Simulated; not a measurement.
A geometry optimisation was started from the structure below. C2H2O, drawn as [C]=CO.

```xyz
5

C     -0.4353     0.0402    -0.0127
O      0.8440    -0.4164     0.2772
C     -1.4887    -0.5813     0.4929
H     -0.5743     0.9030    -0.6509
H      1.6543     0.0544    -0.1064
```
Charge 0, spin multiplicity 1.

The numbers are results of PBE-D3(BJ)/def2-TZVP, restricted as run, not measurements.

After 22 energy evaluations the energy has fallen by 251.2 kJ/mol and it rearranges, SMILES C#CO. Against the intended bonding: No longer counted as bonds: C1–H4 (1.08 → 2.28 Å). Newly counted as bonds: C3–H4 (2.09 → 1.07 Å). The end point (Cs): minimum.

Final geometry:
```xyz
5

C      0.0302    -0.1325     0.1006
O      1.1892    -0.6454     0.4403
C     -1.0789     0.2746    -0.1598
H     -2.0519     0.6457    -0.3991
H      1.9113    -0.1425     0.0181
```

Another start of this set ends 164.4 kJ/mol lower at this level (C=C=O; C2v). Bonds are judged by distance (1.2 times the sum of covalent radii, 1.32 for bridging hydrogen, 1.5 where pieces are held stiffly; atoms across a flat four-ring of two O, N, S or halogen bridges, and doubly bridged s-block atoms, are not joined).
